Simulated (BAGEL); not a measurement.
**C4H5NS (SMILES Cc1cscn1) at HF/6-31G(d) (density fitting with cc-pvqz-jkfit, spherical functions)**

What is the vertical ionisation energy of C4H5NS at HF/6-31G* (density fitting with cc-pvqz-jkfit, spherical functions)? 

Program for the calculation: BAGEL 1.2.2.

4 further runs of the same task are left out: 4 set aside as unsound or not needed. Runs told in other sessions of the task aren't counted.

**1. The system as given**

C4H5NS: 11 atoms, total charge 0, spin state singlet. SMILES: `Cc1cscn1`. The shape is that of a PBE0-D4/def2-TZVP optimisation.

Bond lengths: C1–C2 1.488 Å, C2–C3 1.364 Å, C3–S4 1.706 Å, S4–C5 1.714 Å, C2–N6 1.370 Å, C5–N6 1.295 Å, C1–H7 1.090 Å, C1–H8 1.093 Å, C1–H9 1.093 Å, C3–H10 1.079 Å, C5–H11 1.082 Å. Some angles: C1–C2–C3 126.1°, C1–C2–N6 119.4°, C3–C2–N6 114.5°, C2–C3–S4 110.3°, C3–S4–C5 89.2°, S4–C5–N6 115.0°, C2–N6–C5 111.0°, C2–C1–H7 111.3°, C2–C1–H8 110.4°, C2–C1–H9 110.4°.

**2. A single-point energy at HF/6-31G(d) (density fitting with cc-pvqz-jkfit, spherical functions)**

hf.json reads:

```json
{ "bagel" : [

{
  "title" : "molecule",
  "basis" : "6-31gs.json",
  "df_basis" : "cc-pvqz-jkfit",
  "angstrom" : true,
  "geometry" : [
    { "atom" : "C", "xyz" : [   -0.155530,   -0.666320,    1.518990 ] },
    { "atom" : "C", "xyz" : [   -0.003900,   -0.072780,    0.162910 ] },
    { "atom" : "C", "xyz" : [    1.169270,    0.106410,   -0.509790 ] },
    { "atom" : "S", "xyz" : [    0.875360,    0.820730,   -2.030410 ] },
    { "atom" : "C", "xyz" : [   -0.800420,    0.835050,   -1.671840 ] },
    { "atom" : "N", "xyz" : [   -1.117050,    0.348180,   -0.514750 ] },
    { "atom" : "H", "xyz" : [    0.809730,   -0.954010,    1.935740 ] },
    { "atom" : "H", "xyz" : [   -0.796440,   -1.550270,    1.478700 ] },
    { "atom" : "H", "xyz" : [   -0.630230,    0.047350,    2.196530 ] },
    { "atom" : "H", "xyz" : [    2.168130,   -0.142950,   -0.187360 ] },
    { "atom" : "H", "xyz" : [   -1.518920,    1.228610,   -2.378740 ] }
  ]
},
{
  "title" : "hf"
},
{
  "title" : "print",
  "file" : "orbitals.molden",
  "orbitals" : true
}

]}
```

The basis set 6-31G* is read from a file made from the Basis Set Exchange's data (not shown).

Run with:

```bash
$ BAGEL_NUM_THREADS=1 BAGEL hf.json > hf.out
```

The program printed:

```text
* using 1 threads per process

  ===============================================================
  ===============================================================

  *** Geometry ***

  { "atom" : "C", "xyz" : [     -0.293909,     -1.259162,      2.870475 ] },
  { "atom" : "C", "xyz" : [     -0.007370,     -0.137534,      0.307855 ] },
  { "atom" : "C", "xyz" : [      2.209600,      0.201086,     -0.963363 ] },
  { "atom" : "S", "xyz" : [      1.654191,      1.550955,     -3.836919 ] },
  { "atom" : "C", "xyz" : [     -1.512575,      1.578016,     -3.159320 ] },
  { "atom" : "N", "xyz" : [     -2.110919,      0.657965,     -0.972737 ] },
  { "atom" : "H", "xyz" : [      1.530168,     -1.802818,      3.658018 ] },
  { "atom" : "H", "xyz" : [     -1.505053,     -2.929586,      2.794338 ] },
  { "atom" : "H", "xyz" : [     -1.190962,      0.089479,      4.150840 ] },
  { "atom" : "H", "xyz" : [      4.097172,     -0.270136,     -0.354059 ] },
  { "atom" : "H", "xyz" : [     -2.870343,      2.321736,     -4.495167 ] },

  Number of auxiliary basis functions:      933

  Since a DF basis is specified, we compute 2- and 3-index integrals:
    o Being stored without compression. Storage requirement is 0.072 GB

  Number of basis functions:       98
  Number of electrons      :       52

    * METHOD: MOLECULE                             1.22

  *** RHF ***

  === Nuclear Repulsion ===
   275.4246315555

      * DIIS with orbital gradients will be used.

  === RHF iteration (6-31gs.json) ===
      0       -606.11460362          0.01570605           0.29
      1       -606.23391050          0.01134083           0.29
      2       -606.32158391          0.00215898           0.29
      3       -606.32630129          0.00062939           0.28
      4       -606.32673988          0.00018981           0.28
      5       -606.32684261          0.00008250           0.28
      6       -606.32686120          0.00003988           0.28
      7       -606.32686502          0.00001177           0.29
      8       -606.32686534          0.00000507           0.28
      9       -606.32686537          0.00000229           0.29
     10       -606.32686538          0.00000089           0.28
     11       -606.32686538          0.00000039           0.27
     12       -606.32686538          0.00000018           0.28
     13       -606.32686538          0.00000007           0.28
     14       -606.32686538          0.00000004           0.28
     15       -606.32686538          0.00000001           0.28
     16       -606.32686538          0.00000001           0.28
    * SCF iteration converged.

    * Permanent dipole moment:
           (   -0.476474,     0.030469,     0.042537) a.u.

    * METHOD: HF                                   5.32

    * METHOD: PRINT                                0.02

  ===============================================================
```

It took 6.9 s on 1 thread of Arm Neoverse V1, shared host; peak memory 0.25 GiB.

**3. The doublet cation, same level**

input.json reads:

```json
{ "bagel" : [

{
  "title" : "molecule",
  "basis" : "6-31gs.json",
  "df_basis" : "cc-pvqz-jkfit",
  "angstrom" : "true",
  "geometry" : [
    { "atom" : "C", "xyz" : [      -0.155530,      -0.666320,       1.518990 ] },
    { "atom" : "C", "xyz" : [      -0.003900,      -0.072780,       0.162910 ] },
    { "atom" : "C", "xyz" : [       1.169270,       0.106410,      -0.509790 ] },
    { "atom" : "S", "xyz" : [       0.875360,       0.820730,      -2.030410 ] },
    { "atom" : "C", "xyz" : [      -0.800420,       0.835050,      -1.671840 ] },
    { "atom" : "N", "xyz" : [      -1.117050,       0.348180,      -0.514750 ] },
    { "atom" : "H", "xyz" : [       0.809730,      -0.954010,       1.935740 ] },
    { "atom" : "H", "xyz" : [      -0.796440,      -1.550270,       1.478700 ] },
    { "atom" : "H", "xyz" : [      -0.630230,       0.047350,       2.196530 ] },
    { "atom" : "H", "xyz" : [       2.168130,      -0.142950,      -0.187360 ] },
    { "atom" : "H", "xyz" : [      -1.518920,       1.228610,      -2.378740 ] }
  ]
},

{
  "title" : "uhf",
  "charge" : 1,
  "nopen" : 1
},

{
  "title" : "print",
  "file" : "orbitals.molden",
  "orbitals" : "true"
}

]}
```

The basis set 6-31G* is read from a file made from the Basis Set Exchange's data (not shown).

Run with:

```bash
$ BAGEL_NUM_THREADS=1 BAGEL input.json > input.out
```

The program printed:

```text
* using 1 threads per process

  ===============================================================
  ===============================================================

  *** Geometry ***

  { "atom" : "C", "xyz" : [     -0.293909,     -1.259162,      2.870475 ] },
  { "atom" : "C", "xyz" : [     -0.007370,     -0.137534,      0.307855 ] },
  { "atom" : "C", "xyz" : [      2.209600,      0.201086,     -0.963363 ] },
  { "atom" : "S", "xyz" : [      1.654191,      1.550955,     -3.836919 ] },
  { "atom" : "C", "xyz" : [     -1.512575,      1.578016,     -3.159320 ] },
  { "atom" : "N", "xyz" : [     -2.110919,      0.657965,     -0.972737 ] },
  { "atom" : "H", "xyz" : [      1.530168,     -1.802818,      3.658018 ] },
  { "atom" : "H", "xyz" : [     -1.505053,     -2.929586,      2.794338 ] },
  { "atom" : "H", "xyz" : [     -1.190962,      0.089479,      4.150840 ] },
  { "atom" : "H", "xyz" : [      4.097172,     -0.270136,     -0.354059 ] },
  { "atom" : "H", "xyz" : [     -2.870343,      2.321736,     -4.495167 ] },

  Number of auxiliary basis functions:      933

  Since a DF basis is specified, we compute 2- and 3-index integrals:
    o Being stored without compression. Storage requirement is 0.072 GB

  Number of basis functions:       98
  Number of electrons      :       52

    * METHOD: MOLECULE                             1.19

  *** Open-shell HF ***

  === Nuclear Repulsion ===
   275.4246315555

      * DIIS with orbital gradients will be used.

  === UHF iteration (6-31gs.json) ===
      0       -605.81942000          0.03110583           0.52
      1       -605.95452564          0.02102577           0.52
      2       -605.99479408          0.01526484           0.52
      3       -606.03676505          0.00159092           0.52
      4       -606.03913710          0.00077705           0.53
      5       -606.04014055          0.00051715           0.52
      6       -606.04114827          0.00034128           0.52
      7       -606.04179337          0.00023866           0.53
      8       -606.04214787          0.00012063           0.52
      9       -606.04222557          0.00005689           0.51
     10       -606.04224100          0.00003013           0.53
     11       -606.04224269          0.00001341           0.52
     12       -606.04224338          0.00000501           0.51
     13       -606.04224352          0.00000280           0.53
     14       -606.04224360          0.00000219           0.53
     15       -606.04224365          0.00000194           0.51
     16       -606.04224370          0.00000178           0.53
     17       -606.04224377          0.00000122           0.53
     18       -606.04224379          0.00000073           0.52
     19       -606.04224379          0.00000054           0.51
     20       -606.04224379          0.00000029           0.54
     21       -606.04224379          0.00000016           0.52
     22       -606.04224379          0.00000009           0.52
     23       -606.04224379          0.00000005           0.53
     24       -606.04224379          0.00000003           0.52
     25       -606.04224379          0.00000002           0.52
     26       -606.04224379          0.00000001           0.51
     27       -606.04224379          0.00000000           0.53
    * SCF iteration converged.

    * S^2 (UHF) is 0.8233

    * Permanent dipole moment:
           (   -0.723199,     0.115371,    -0.088583) a.u.

    * METHOD: UHF                                 15.11

    * METHOD: PRINT                                0.02

  ===============================================================
```

Run time: 17 s. Hardware: 1 thread of Arm Neoverse V1, shared host; peak memory 0.25 GiB.

**4. Outcome**

Level: HF/6-31G* (density fitting with cc-pvqz-jkfit, spherical functions).

```
                                          quantity          value
                      singlet C4H5NS: total energy  -606.32687 Eh
                     singlet C4H5NS: dipole moment         1.22 D
                       singlet C4H5NS: HOMO energy       -8.98 eV
                       singlet C4H5NS: LUMO energy        3.40 eV
                     singlet C4H5NS: HOMO–LUMO gap       12.38 eV
                      doublet cation: total energy  -606.04224 Eh
                              doublet cation: ⟨S²⟩          0.823
vertical ionisation energy (to the doublet cation)       7.745 eV
```

In words: Removing an electron at fixed nuclei costs 7.74 eV (747 kJ/mol). The negative HOMO energy of the first species, 8.98 eV, lies 1.23 eV above that difference.
